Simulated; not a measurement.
Candidates: Tl2O (R-3m, No. 166), BiOCl (P4/nmm, No. 129), CaMoO4 (I4₁/a, No. 88), BiOBr (P4/nmm, No. 129), anatase TiO2 (metastable phase), MgCO3 (R-3c, No. 167). Level: PBEsol (PAW).

The program's runs of these crystals have no spin polarisation.

Spin–orbit coupling is left out, also for the solids with elements from indium on (Tl2O, BiOCl, BiOBr); its size isn't shown.

The program's density-functional and Hartree–Fock values are scalar-relativistic unless marked +SOC, with PAW data made under PBE.

Which of them have a computed lattice parameter c between 10 and 26 Å?

CaMoO4 (I4₁/a, No. 88), MgCO3 (R-3c, No. 167). The values: Tl2O (R-3m, No. 166) 37.648 Å; BiOCl (P4/nmm, No. 129) 7.371 Å; CaMoO4 (I4₁/a, No. 88) 11.307 Å; BiOBr (P4/nmm, No. 129) 8.308 Å; anatase TiO2 (metastable phase) 9.552 Å; MgCO3 (R-3c, No. 167) 14.932 Å.

The program is an electronic-structure code.
